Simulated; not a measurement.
Job for the program: U-B3LYP/cc-pVTZ on C2H4 (SMILES C=C), a point of a bond scan (R = 2.649 Å).

Input:
```yaml
crystal:
  periodic: [false, false, false]
  atoms:
    - {symbol: C, position_ang: [-0.66203009, -0.00497945, -0.01848744]}
    - {symbol: C, position_ang: [1.98609027, 0.01493835, 0.05546232]}
    - {symbol: H, position_ang: [-1.23918624, 0.91176517, -0.00780313]}
    - {symbol: H, position_ang: [-1.22384631, -0.93029085, -0.06097800]}
    - {symbol: H, position_ang: [2.56324642, -0.90180627, 0.04477801]}
    - {symbol: H, position_ang: [2.54790649, 0.94024975, 0.09795288]}
basis:
  gaussian:
    orbitals: cc-pVTZ
hamiltonian:
  xc: {name: B3LYP}
magnetization: {spin_polarized: true, initial_magnetization: 0}
```

What total energy does the run end on?

-78.3545 hartree. Its determinant has ⟨S²⟩ = 1.49, a mixture of spin states.

How many basis functions does it have, and what does it roughly cost on one machine?

116 functions; around 13 core-seconds (rough).
